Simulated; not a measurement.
# Worked energetics: Si(100)-2x1:H with one OH

System: Si(100)-2x1:H with one OH, 5 layers in a 7.7 x 15.3 Å surface cell, sampled on 2x1x1. The numbers are results of PBE-D3(BJ) (plane waves to 420 eV, PAW), not measurements. The slab states were run without spin polarisation. Saddle heights at 0 K without zero-point terms (NEB or saddle search) between local minima from single starting guesses; cell and mesh not converged. The saddle order is not shown.

The reaction: HF, adsorbed at the start, replaces a surface OH group, which comes off the silicon as water. At the end this water is still held at the surface, next to the new Si-F group, so the reaction energy leaves out its desorption.

Total energies of the cell in eV (only differences have meaning):

```json
[
 {"state": "slab before HF arrives", "energy (eV)": "-26387.062"},
 {"state": "free HF in a box", "energy (eV)": "-824.206"},
 {"state": "start", "energy (eV)": "-27211.709"},
 {"state": "top of the barrier", "energy (eV)": "-27210.817"},
 {"state": "end", "energy (eV)": "-27211.981"}
]
```

**Question.** Work out the barrier, the reaction energy, the back barrier, the adsorption energy, whether reaction or desorption wins, the rate at 473 K and the temperature at which it reaches one per second, for an assumed prefactor of 1e13 per second.

**Answer.** Barrier = -27210.817 - (-27211.709) = 0.89 eV. Reaction energy = -27211.981 - (-27211.709) = -0.27 eV. Back barrier = barrier - reaction energy = 1.16 eV.
Adsorption energy = -27211.709 - (-26387.062) - (-824.206) = -0.44 eV. Against the free HF and the slab the top lies at adsorption energy + barrier = +0.45 eV, above the separated reactants, so on energy alone an adsorbed molecule leaves more readily than it reacts.
With equal prefactors, reaction over desorption at 473 K = exp((0.44 - 0.89) / 0.0408) = about 10^-4.8; desorption usually has the larger prefactor, which lowers this ratio.
With an assumed prefactor of 1e13 per second, the rate at 473 K (kT = 0.0408 eV) is 1e13 x exp(-0.89 / 0.0408) = about 10^3.5 per second, and it reaches one per second at T = 0.89 / (8.617e-5 x ln 1e13) = about 350 K. This rate is for a molecule that stays adsorbed; most leave first. A hydrogen atom moves in this step, so zero-point energy and tunnelling, left out here, usually make it faster, above all at low temperature.
